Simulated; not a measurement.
**C4H9Cl (2-chlorobutane): BHLYP/cc-pVDZ**

What is the energy change on altering one bond length of C4H9Cl (2-chlorobutane) at BHLYP/cc-pVDZ? 

Program for the calculation: unnamed code.

43 further runs of the same task are left out: 43 set aside as unsound or not needed. Runs told in other sessions of the task aren't counted.

## (1) Starting point

C4H9Cl has 14 atoms, charge 0, and is taken as a singlet. SMILES: `CCC(C)Cl`. Geometry: relaxed at PBE0-D4/def2-TZVP. This is one conformer, not always the lowest.

Bond lengths: C1–C2 1.516 Å, C2–C3 1.515 Å, C3–C4 1.510 Å, C3–Cl5 1.805 Å, C1–H6 1.092 Å, C1–H7 1.091 Å, C1–H8 1.094 Å, C2–H9 1.097 Å, C2–H10 1.095 Å, C3–H11 1.093 Å, C4–H12 1.094 Å, C4–H13 1.092 Å, C4–H14 1.090 Å. Some angles: C1–C2–C3 114.5°, C2–C3–C4 113.1°, C2–C3–Cl5 110.0°, C4–C3–Cl5 108.9°, C1–C2–H9 109.7°, C1–C2–H10 110.5°, C3–C2–H9 106.6°, C3–C2–H10 108.6°, C2–C1–H6 110.9°, C2–C1–H7 111.1°.

## (2) The energy at BHLYP/cc-pVDZ

The input, molecule.yaml:

```yaml
basis:
  gaussian:
    orbitals: cc-pVDZ
crystal:
  periodic: [false, false, false]
  atoms:
    - {symbol: C, position_ang: [-0.898350, 1.693310, 0.352980]}
    - {symbol: C, position_ang: [0.152250, 0.603810, 0.447270]}
    - {symbol: C, position_ang: [-0.121750, -0.611390, -0.415580]}
    - {symbol: C, position_ang: [0.878330, -1.723800, -0.207410]}
    - {symbol: Cl, position_ang: [-0.120760, -0.144680, -2.159400]}
    - {symbol: H, position_ang: [-0.659980, 2.522130, 1.022450]}
    - {symbol: H, position_ang: [-0.965140, 2.086800, -0.662610]}
    - {symbol: H, position_ang: [-1.885540, 1.313510, 0.630810]}
    - {symbol: H, position_ang: [0.222130, 0.245090, 1.481460]}
    - {symbol: H, position_ang: [1.139670, 0.999590, 0.188160]}
    - {symbol: H, position_ang: [-1.136720, -0.973550, -0.235740]}
    - {symbol: H, position_ang: [0.845260, -2.056610, 0.834090]}
    - {symbol: H, position_ang: [1.890510, -1.377260, -0.426300]}
    - {symbol: H, position_ang: [0.660080, -2.576950, -0.850190]}
hamiltonian:
  xc: {name: BHLYP}
accuracy: high
output:
  orbitals: {seedname: orbitals}
```

On the command line:

```
$ dft run molecule.yaml --threads 1 --pin off --max-ram 3480MiB --events-out events.jsonl --progress --plain --runs-dir runs
```

Log:

```text
Warning: RAYON_NUM_THREADS=1 ignored (pool sized by the plan → 1); use --threads N
Functional definition: BHLYP
  name "BHLYP"
  parameter a = 0.5
  exchange = (1 - a)*b88_x + a*exact_x
  correlation = lyp_c
2977 factors; integrals over basis functions are off by at most 4.0e-9 eV
mean field evaluation 1: about -16810.3679 eV, gradient 4.3e1 eV
mean field evaluation 2: about -16811.9289 eV, gradient 3.5e1 eV
mean field evaluation 4: about -16814.8773 eV, gradient 1.7e0 eV
mean field evaluation 8: about -16815.5278 eV, gradient 2.0e-1 eV
mean field evaluation 16: about -16815.5281 eV, gradient 3.3e-5 eV
mean field -16815.52807472 eV, -617.9592587717 hartree, gradient 5.2e-8 eV, S^2 0.000000; 0 other end points of the search recorded, 0 dependent functions left out
reference -16815.52810571 eV, -617.9592599104 hartree; 25, 25 occupied and 94, 94 virtual orbitals, 2977 factors
Total energy: -16815.52810571 eV, -617.9592599104 hartree
```

Run time: 14 s. Hardware: 1 thread of Intel Xeon Platinum 8488C (Sapphire Rapids), shared host; peak memory 0.55 GiB.

## (3) The distorted shape, same level

The input, in.yaml:

```yaml
crystal:
  periodic: [false, false, false]
  atoms:
    - {symbol: C, position_ang: [-0.898647, 1.553285, 0.876171]}
    - {symbol: C, position_ang: [0.151953, 0.463785, 0.970461]}
    - {symbol: C, position_ang: [-0.122047, -0.751415, 0.107611]}
    - {symbol: C, position_ang: [0.878033, -1.863825, 0.315781]}
    - {symbol: Cl, position_ang: [-0.120760, -0.144680, -2.159400]}
    - {symbol: H, position_ang: [-0.660277, 2.382105, 1.545641]}
    - {symbol: H, position_ang: [-0.965437, 1.946775, -0.139419]}
    - {symbol: H, position_ang: [-1.885837, 1.173485, 1.154001]}
    - {symbol: H, position_ang: [0.221833, 0.105065, 2.004651]}
    - {symbol: H, position_ang: [1.139373, 0.859565, 0.711351]}
    - {symbol: H, position_ang: [-1.137017, -1.113575, 0.287451]}
    - {symbol: H, position_ang: [0.844963, -2.196635, 1.357281]}
    - {symbol: H, position_ang: [1.890213, -1.517285, 0.096891]}
    - {symbol: H, position_ang: [0.659783, -2.716975, -0.326999]}
basis:
  gaussian:
    orbitals: cc-pVDZ
hamiltonian:
  xc: {name: BHLYP}
accuracy: high
output: {orbitals: {seedname: orbitals}}
```

On the command line:

```
$ dft run in.yaml --threads 1 --pin off --max-ram 3480MiB --events-out events.jsonl --progress --plain --runs-dir runs
```

Log:

```text
Warning: RAYON_NUM_THREADS=1 ignored (pool sized by the plan → 1); use --threads N
[... 5 set-up lines as earlier in the session ...]
2953 factors; integrals over basis functions are off by at most 4.1e-9 eV
mean field evaluation 1: about -16809.5614 eV, gradient 4.1e1 eV
mean field evaluation 2: about -16811.4331 eV, gradient 3.1e1 eV
mean field evaluation 4: about -16813.7115 eV, gradient 1.6e0 eV
mean field evaluation 8: about -16814.3103 eV, gradient 4.1e-1 eV
mean field evaluation 16: about -16814.3109 eV, gradient 5.0e-5 eV
mean field -16814.31085354 eV, -617.9145267184 hartree, gradient 4.9e-8 eV, S^2 0.000000; 0 other end points of the search recorded, 0 dependent functions left out
reference -16814.31088492 eV, -617.9145278716 hartree; 25, 25 occupied and 94, 94 virtual orbitals, 2953 factors
Total energy: -16814.31088492 eV, -617.9145278716 hartree
```

Run time: 14 s. Hardware: 1 thread of Intel Xeon Platinum 8488C (Sapphire Rapids), shared host; peak memory 0.54 GiB.

## (4) Outcome

At BHLYP/cc-pVDZ:

```
                                                          quantity          value
                                         first shape: total energy  -617.95926 Eh
                                          first shape: HOMO energy       -9.40 eV
                                          first shape: LUMO energy        2.42 eV
                                        first shape: HOMO–LUMO gap       11.82 eV
                                     distorted shape: total energy  -617.91453 Eh
                                      distorted shape: HOMO energy       -8.90 eV
                                      distorted shape: LUMO energy       -1.06 eV
                                    distorted shape: HOMO–LUMO gap        7.84 eV
energy change with the C3–Cl5 bond stretched from 1.805 to 2.347 Å       1.217 eV
```

In words: With the C3–Cl5 bond stretched from 1.805 to 2.347 Å the energy rises by 1.22 eV (28 kcal/mol). The first shape isn't relaxed at this level, so the change isn't measured from a minimum.
